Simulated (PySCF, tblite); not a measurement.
# CH3N: deprotonation

What do calculations give for the deprotonation of CH3N (`C=N`)?

Programs: tblite 0.8.0 and PySCF 2.14.0, with routines of our own; each step states its level. All values are computed. Atoms count from 0.

## 1. The system as given

5 atoms, charge 0, multiplicity 1; geometry from: start built from the parent or by distance geometry.

## 2. Relaxing the molecule with GFN2-xTB

Job settings and geometry (Å):

```
{"job": {"kind": "relax", "xc": "GFN2-xTB", "basis": "xTB"}, "charge": 0, "multiplicity": 1}
C     -0.424200    -0.043500    -0.010000
N      0.740900    -0.474600    -0.060100
H     -1.282100    -0.698900    -0.058500
H     -0.582500     1.057200     0.063300
H      1.565200     0.165400     0.031000
```

On the command line:

```console
$ OMP_NUM_THREADS=1 python redox_run.py task.json out
```

This one command runs all jobs of the session in turn.

Output:

```text
step      E/eV     max force
  0    -177.73152    1.743
  1    -177.78931    1.156
  2    -177.81963    0.852
  3    -177.83759    0.357
  4    -177.84030    0.087
  5    -177.84055    0.077
  6    -177.84137    0.072
  7    -177.84149    0.052
  8    -177.84157    0.014
  9    -177.84158    0.012
 10    -177.84160    0.011
 11    -177.84161    0.009
```

Along the way:

```tsv
step	energy from step 0 (eV)	largest force (eV/Å)
0	0.0000	1.7433
1	-0.0578	1.1557
2	-0.0881	0.8525
3	-0.1061	0.3570
4	-0.1088	0.0868
5	-0.1090	0.0768
6	-0.1099	0.0724
7	-0.1100	0.0519
8	-0.1101	0.0143
9	-0.1101	0.0124
10	-0.1101	0.0112
11	-0.1101	0.0091
```

Close pairs (by a distance rule), those that changed most:

```tsv
bond	before (Å)	after (Å)	change (Å)
N1–H4	1.048	1.020	-0.028
C0–H3	1.114	1.096	-0.018
C0–N1	1.243	1.249	+0.005
C0–H2	1.081	1.084	+0.003
```

The end geometry stands in the next job.

## 3. Vibrational analysis with GFN2-xTB

Job settings and geometry (Å):

```
{"job": {"kind": "ir", "xc": "GFN2-xTB", "basis": "xTB"}, "charge": 0, "multiplicity": 1}
C     -0.390347    -0.008436    -0.009543
N      0.751548    -0.512342    -0.041569
H     -1.238951    -0.679906    -0.066372
H     -0.631469     1.057766     0.070082
H      1.526463     0.148623     0.013032
```

Output:

```text
mode    cm-1     km/mol
  1    1008.7      0.00
  2    1020.4     28.90
  3    1098.3     51.86
  4    1308.3     59.08
  5    1437.1      2.16
  6    1748.9     69.87
  7    2867.6    127.69
  8    3039.9     32.95
  9    3309.9     20.31
ZPE 100.721  H(298)-E 110.935  G(298)-E 43.229 kJ/mol  S 227.09 J/(mol K)
```

The strongest bands and the atoms that carry them (share of the mass-weighted mode):

```tsv
cm⁻¹	km/mol	atoms
1020	28.9	H4 37 %, H2 29 %, H3 26 %
1098	51.9	H4 55 %, H2 38 %
1308	59.1	H4 49 %, N1 15 %, C0 15 %, H2 12 %
1437	2.2	H3 49 %, H2 44 %
1749	69.9	C0 54 %, N1 42 %
2868	127.7	H3 93 %
3040	33.0	H2 93 %
3310	20.3	H4 93 %
```

## 4. Optimising the geometry at PBE0-D3(BJ)/ma-def2-SVP

Job settings and geometry (Å):

```
{"job": {"xc": "PBE0", "basis": "ma-def2-SVP", "d3": "d3bj", "grid": 1, "kind": "geom"}, "charge": 0, "multiplicity": 1}
C     -0.390347    -0.008436    -0.009543
N      0.751548    -0.512342    -0.041569
H     -1.238951    -0.679906    -0.066372
H     -0.631469     1.057766     0.070082
H      1.526463     0.148623     0.013032
```

Output:

```text
step   0  E = -94.44713195  max force = 0.021494
step   1  E = -94.44833852  max force = 0.000740
step   2  E = -94.44834156  max force = 0.000108
optimisation converged
```

It took 1.6 s on 1 thread of Arm Neoverse V1, shared host.

Step by step:

```tsv
step	energy from step 0 (eV)	largest force component (eV/Å)
0	0.0000	1.1053
1	-0.0328	0.0381
2	-0.0329	0.0056
```

Distances of close pairs at the start and the end, largest changes first:

```tsv
bond	before (Å)	after (Å)	change (Å)
C0–H2	1.084	1.101	+0.018
C0–N1	1.249	1.265	+0.017
C0–H3	1.096	1.106	+0.010
N1–H4	1.020	1.025	+0.005
```

The next job starts from the end point, and lists it.

```tsv
at the end point	value
point group (found at 0.08 Å tolerance)	Cs
rotational constants (GHz, main isotopes)	195.8, 34.907, 29.627
dipole moment (D)	2.20
```

## 5. Harmonic vibrations (CH₃N): PBE0-D3(BJ)/ma-def2-SVP

Job settings and geometry (Å):

```
{"job": {"xc": "PBE0", "basis": "ma-def2-SVP", "d3": "d3bj", "grid": 2, "kind": "hessian"}, "charge": 0, "multiplicity": 1}
C     -0.385218    -0.027134    -0.011311
N      0.776471    -0.527125    -0.043774
H     -1.258035    -0.696568    -0.067911
H     -0.606978     1.053250     0.071426
H      1.493417     0.202645     0.016929
```

Output:

```text
coarse grid: 4008 points
cycle   1  E = -94.4180360442  dE =  5.776e-02  |g| = 2.864e-01  |ddm| = 2.117e+00
cycle   2  E = -94.3788759332  dE =  3.916e-02  |g| = 5.071e-01  |ddm| = 8.653e-01
cycle   3  E = -94.4384875478  dE = -5.961e-02  |g| = 4.499e-02  |ddm| = 4.884e-01
cycle   4  E = -94.4389441898  dE = -4.566e-04  |g| = 1.714e-02  |ddm| = 5.621e-02
cycle   5  E = -94.4390168093  dE = -7.262e-05  |g| = 2.447e-03  |ddm| = 1.582e-02
cycle   6  E = -94.4390181866  dE = -1.377e-06  |g| = 3.750e-04  |ddm| = 2.643e-03
final grid: 38320 points
cycle   7  E = -94.4483376964  dE = -7.230e-06  |g| = 4.331e-03  |ddm| = 1.159e-02
cycle   8  E = -94.4483360013  dE =  1.695e-06  |g| = 5.215e-03  |ddm| = 8.961e-03
cycle   9  E = -94.4483422670  dE = -6.266e-06  |g| = 1.151e-03  |ddm| = 5.189e-03
cycle  10  E = -94.4483425804  dE = -3.134e-07  |g| = 1.188e-04  |ddm| = 9.645e-04
cycle  11  E = -94.4483425835  dE = -3.084e-09  |g| = 1.736e-05  |ddm| = 1.071e-04
cycle  12  E = -94.4483425835  dE = -6.395e-11  |g| = 2.553e-06  |ddm| = 1.843e-05
converged SCF energy = -94.4483425835

mode    cm-1
  1    1058.2
  2    1101.1
  3    1160.9
  4    1348.1
  5    1481.6
  6    1758.0
  7    3044.4
  8    3158.2
  9    3506.2
ZPE 105.372  H(298)-E 115.524  G(298)-E 47.794 kJ/mol  S 227.17 J/(mol K)
```

Run time: 8.1 s. Hardware: 1 thread of Arm Neoverse V1, shared host; peak memory 0.6 GiB.

Zero-point energy 105.37 kJ/mol (xTB gave 100.72).

## 6. Single point (CH3N): wB97X-D3(BJ)/ma-def2-TZVP

Geometry: PBE0-D3(BJ)/ma-def2-SVP.

Job settings and geometry (Å):

```
{"job": {"kind": "sp", "xc": "wB97X", "basis": "ma-def2-TZVP", "d3": "d3bj", "grid": 2}, "charge": 0, "multiplicity": 1}
C     -0.385218    -0.027134    -0.011311
N      0.776471    -0.527125    -0.043774
H     -1.258035    -0.696568    -0.067911
H     -0.606978     1.053250     0.071426
H      1.493417     0.202645     0.016929
```

Output:

```text
coarse grid: 4008 points
cycle   1  E = -94.6798822000  dE =  6.361e-02  |g| = 3.410e-01  |ddm| = 1.469e+00
cycle   2  E = -94.6779946879  dE =  1.888e-03  |g| = 4.040e-01  |ddm| = 4.957e-01
cycle   3  E = -94.7100940692  dE = -3.210e-02  |g| = 2.370e-02  |ddm| = 2.327e-01
cycle   4  E = -94.7102906434  dE = -1.966e-04  |g| = 9.494e-03  |ddm| = 2.832e-02
cycle   5  E = -94.7103243743  dE = -3.373e-05  |g| = 2.075e-03  |ddm| = 1.398e-02
cycle   6  E = -94.7103268669  dE = -2.493e-06  |g| = 8.205e-04  |ddm| = 4.734e-03
final grid: 38320 points
cycle   7  E = -94.7028555017  dE = -1.458e-05  |g| = 1.653e-03  |ddm| = 1.262e-02
cycle   8  E = -94.7028559757  dE = -4.740e-07  |g| = 9.291e-04  |ddm| = 1.948e-03
cycle   9  E = -94.7028561584  dE = -1.827e-07  |g| = 1.231e-04  |ddm| = 5.718e-04
cycle  10  E = -94.7028561638  dE = -5.391e-09  |g| = 6.717e-05  |ddm| = 2.497e-04
converged SCF energy = -94.7028561638
```

Run time: 0.85 s. Hardware: 1 thread of Arm Neoverse V1, shared host.

## 7. Relaxing the molecule with GFN2-xTB

This step treats CH2N−, `C=[N-]`.

Job settings and geometry (Å):

```
{"job": {"kind": "relax", "xc": "GFN2-xTB", "basis": "xTB"}, "charge": -1, "multiplicity": 1}
C     -0.369000    -0.033300    -0.016600
N      0.765700    -0.518500    -0.066800
H     -1.240600    -0.704200    -0.064700
H     -0.609500     1.067900     0.050800
```

Output:

```text
step      E/eV     max force
  0    -167.26408    3.036
  1    -167.34469    3.119
  2    -167.42937    0.750
  3    -167.44952    0.211
  4    -167.45133    0.183
  5    -167.45287    0.131
  6    -167.45364    0.058
  7    -167.45383    0.044
  8    -167.45387    0.030
  9    -167.45391    0.023
 10    -167.45393    0.016
 11    -167.45395    0.009
```

Relaxation path:

```tsv
step	energy from step 0 (eV)	largest force (eV/Å)
0	0.0000	3.0358
1	-0.0806	3.1186
2	-0.1653	0.7496
3	-0.1854	0.2113
4	-0.1873	0.1829
5	-0.1888	0.1313
6	-0.1896	0.0578
7	-0.1898	0.0437
8	-0.1898	0.0300
9	-0.1898	0.0233
10	-0.1899	0.0158
11	-0.1899	0.0091
```

Close pairs (by a distance rule), those that changed most:

```tsv
bond	before (Å)	after (Å)	change (Å)
C0–H2	1.101	1.197	+0.096
C0–H3	1.129	1.199	+0.070
C0–N1	1.235	1.202	-0.033
```

The final coordinates are the input of the step that follows.

## 8. Harmonic vibrations with GFN2-xTB

Job settings and geometry (Å):

```
{"job": {"kind": "ir", "xc": "GFN2-xTB", "basis": "xTB"}, "charge": -1, "multiplicity": 1}
C     -0.301757    -0.070898    -0.026294
N      0.818529    -0.505751    -0.063599
H     -1.327621    -0.687120    -0.060946
H     -0.642443     1.075737     0.053561
```

Output:

```text
mode    cm-1     km/mol
  1     839.4   1560.29
  2     948.7     38.04
  3    1257.0    544.35
  4    1515.7    372.24
  5    1771.0    887.79
  6    2085.3    204.21
ZPE 50.344  H(298)-E 60.608  G(298)-E -4.652 kJ/mol  S 218.88 J/(mol K)
```

Which atoms move in the most intense modes:

```tsv
cm⁻¹	km/mol	atoms
839	1560.3	H3 33 %, H2 33 %, C0 30 %
949	38.0	H3 34 %, H2 34 %, C0 29 %
1257	544.4	H3 47 %, H2 45 %
1516	372.2	H2 48 %, H3 46 %
1771	887.8	C0 45 %, N1 32 %, H2 12 %, H3 11 %
2085	204.2	H2 38 %, H3 37 %, N1 16 %
```

## 9. Relaxing the molecule at PBE0-D3(BJ)/ma-def2-SVP

This step treats CH₂N−, `C=[N-]`.

Job settings and geometry (Å):

```
{"job": {"xc": "PBE0", "basis": "ma-def2-SVP", "d3": "d3bj", "grid": 1, "kind": "geom"}, "charge": -1, "multiplicity": 1}
C     -0.301757    -0.070898    -0.026294
N      0.818529    -0.505751    -0.063599
H     -1.327621    -0.687120    -0.060946
H     -0.642443     1.075737     0.053561
```

Output:

```text
step   0  E = -93.81131815  max force = 0.068906
step   1  E = -93.81407773  max force = 0.011070
step   2  E = -93.81447725  max force = 0.004849
step   3  E = -93.81449478  max force = 0.001823
step   4  E = -93.81449216  max force = 0.001030
step   5  E = -93.81449743  max force = 0.000244
optimisation converged
```

It took 2.1 s on 1 thread of Arm Neoverse V1, shared host.

Step by step:

```tsv
step	energy from step 0 (eV)	largest force component (eV/Å)
0	0.0000	3.5433
1	-0.0751	0.5692
2	-0.0860	0.2493
3	-0.0864	0.0937
4	-0.0864	0.0530
5	-0.0865	0.0125
```

Close pairs (by a distance rule), those that changed most:

```tsv
bond	before (Å)	after (Å)	change (Å)
C0–H3	1.199	1.156	-0.042
C0–N1	1.202	1.244	+0.041
C0–H2	1.197	1.156	-0.041
```

The end geometry stands in the next job.

```tsv
at the end point	value
point group (found at 0.08 Å tolerance)	C2v
rotational constants (GHz, main isotopes)	287.0, 37.697, 33.321
```

## 10. Harmonic vibrations (CH₂N−, C=[N-], multiplicity 1): PBE0-D3(BJ)/ma-def2-SVP

Job settings and geometry (Å):

```
{"job": {"xc": "PBE0", "basis": "ma-def2-SVP", "d3": "d3bj", "grid": 2, "kind": "hessian"}, "charge": -1, "multiplicity": 1}
C     -0.335865    -0.057671    -0.026173
N      0.824781    -0.503297    -0.057501
H     -1.304705    -0.685397     0.037518
H     -0.637240     1.058423    -0.052076
```

Output:

```text
coarse grid: 3392 points
cycle   1  E = -93.6926901796  dE =  6.248e-02  |g| = 6.011e-01  |ddm| = 2.043e+00
cycle   2  E = -92.3804466484  dE =  1.312e+00  |g| = 1.745e+00  |ddm| = 2.945e+01
cycle   3  E = -93.7900302877  dE = -1.410e+00  |g| = 2.104e-01  |ddm| = 2.943e+01
cycle   4  E = -93.8021759383  dE = -1.215e-02  |g| = 8.295e-02  |ddm| = 3.774e-01
cycle   5  E = -93.8041133118  dE = -1.937e-03  |g| = 1.882e-02  |ddm| = 1.172e-01
cycle   6  E = -93.8041969113  dE = -8.360e-05  |g| = 1.863e-03  |ddm| = 1.591e-02
cycle   7  E = -93.8041980621  dE = -1.151e-06  |g| = 2.559e-04  |ddm| = 3.475e-03
final grid: 32944 points
cycle   8  E = -93.8145046048  dE = -2.077e-06  |g| = 3.357e-03  |ddm| = 1.173e-02
cycle   9  E = -93.8144999739  dE =  4.631e-06  |g| = 5.440e-03  |ddm| = 1.166e-02
cycle  10  E = -93.8145075733  dE = -7.599e-06  |g| = 1.140e-03  |ddm| = 7.392e-03
cycle  11  E = -93.8145078893  dE = -3.160e-07  |g| = 5.943e-05  |ddm| = 1.074e-03
cycle  12  E = -93.8145078902  dE = -9.195e-10  |g| = 1.413e-05  |ddm| = 2.498e-04
cycle  13  E = -93.8145078903  dE = -9.067e-11  |g| = 1.224e-06  |ddm| = 1.467e-04
converged SCF energy = -93.8145078903

mode    cm-1
  1     995.1
  2    1143.1
  3    1484.8
  4    1736.1
  5    2286.9
  6    2527.1
ZPE 60.849  H(298)-E 70.938  G(298)-E 5.846 kJ/mol  S 218.32 J/(mol K)
```

Wall time 5.3 s (1 thread of Arm Neoverse V1, shared host); peak memory 0.57 GiB.

Zero-point energy 60.85 kJ/mol (xTB gave 50.34).

## 11. Single point (CH₂N−, C=[N-], multiplicity 1): wB97X-D3(BJ)/ma-def2-TZVP

Geometry: PBE0-D3(BJ)/ma-def2-SVP.

Job settings and geometry (Å):

```
{"job": {"kind": "sp", "xc": "wB97X", "basis": "ma-def2-TZVP", "d3": "d3bj", "grid": 2}, "charge": -1, "multiplicity": 1}
C     -0.335865    -0.057671    -0.026173
N      0.824781    -0.503297    -0.057501
H     -1.304705    -0.685397     0.037518
H     -0.637240     1.058423    -0.052076
```

Output:

```text
coarse grid: 3392 points
cycle   1  E = -93.9432114185  dE =  2.552e-02  |g| = 6.695e-01  |ddm| = 1.452e+00
cycle   2  E = -93.8366767049  dE =  1.065e-01  |g| = 1.003e+00  |ddm| = 2.585e+00
cycle   3  E = -94.0703686644  dE = -2.337e-01  |g| = 4.332e-02  |ddm| = 1.636e+00
cycle   4  E = -94.0709973767  dE = -6.287e-04  |g| = 2.687e-02  |ddm| = 8.674e-02
cycle   5  E = -94.0711882690  dE = -1.909e-04  |g| = 7.749e-03  |ddm| = 2.865e-02
cycle   6  E = -94.0712229520  dE = -3.468e-05  |g| = 2.178e-03  |ddm| = 2.166e-02
cycle   7  E = -94.0712272891  dE = -4.337e-06  |g| = 4.873e-04  |ddm| = 9.070e-03
final grid: 32944 points
cycle   8  E = -94.0647481270  dE = -9.521e-06  |g| = 1.006e-03  |ddm| = 1.271e-02
cycle   9  E = -94.0647484370  dE = -3.100e-07  |g| = 6.770e-04  |ddm| = 3.543e-03
cycle  10  E = -94.0647485473  dE = -1.103e-07  |g| = 2.757e-04  |ddm| = 7.003e-04
cycle  11  E = -94.0647485811  dE = -3.384e-08  |g| = 1.330e-04  |ddm| = 1.011e-03
cycle  12  E = -94.0647485910  dE = -9.910e-09  |g| = 4.143e-05  |ddm| = 4.331e-04
converged SCF energy = -94.0647485910
```

Run time: 0.73 s. Hardware: 1 thread of Arm Neoverse V1, shared host.

## 12. Single point (CH₂N radical): wB97X-D3(BJ)/ma-def2-TZVP

Geometry: PBE0-D3(BJ)/ma-def2-SVP, that of another charge or spin state.

Job settings and geometry (Å):

```
{"job": {"kind": "sp", "xc": "wB97X", "basis": "ma-def2-TZVP", "d3": "d3bj", "grid": 2}, "charge": 0, "multiplicity": 2}
C     -0.335865    -0.057671    -0.026173
N      0.824781    -0.503297    -0.057501
H     -1.304705    -0.685397     0.037518
H     -0.637240     1.058423    -0.052076
```

Output:

```text
final grid: 32944 points
cycle   1  E = -93.9895361335  dE = -1.658e-02  |g| = 3.625e-01  |ddm| = 5.846e-01
cycle   2  E = -93.9735860033  dE =  1.595e-02  |g| = 3.984e-01  |ddm| = 4.464e-01
cycle   3  E = -94.0428143237  dE = -6.923e-02  |g| = 3.585e-02  |ddm| = 2.749e-01
cycle   4  E = -94.0435990714  dE = -7.847e-04  |g| = 1.082e-02  |ddm| = 2.859e-02
cycle   5  E = -94.0438228094  dE = -2.237e-04  |g| = 4.274e-03  |ddm| = 1.830e-02
cycle   6  E = -94.0438859548  dE = -6.315e-05  |g| = 1.993e-03  |ddm| = 1.005e-02
cycle   7  E = -94.0439034800  dE = -1.753e-05  |g| = 1.067e-03  |ddm| = 4.991e-03
cycle   8  E = -94.0439098115  dE = -6.331e-06  |g| = 4.352e-04  |ddm| = 3.609e-03
cycle   9  E = -94.0439107996  dE = -9.881e-07  |g| = 1.067e-04  |ddm| = 1.763e-03
cycle  10  E = -94.0439108335  dE = -3.391e-08  |g| = 2.485e-05  |ddm| = 3.200e-04
cycle  11  E = -94.0439108345  dE = -9.932e-10  |g| = 5.227e-06  |ddm| = 5.160e-05
converged SCF energy = -94.0439108345
```

Wall time 1.8 s (1 thread of Arm Neoverse V1, shared host).

[end of part 1 of 3]
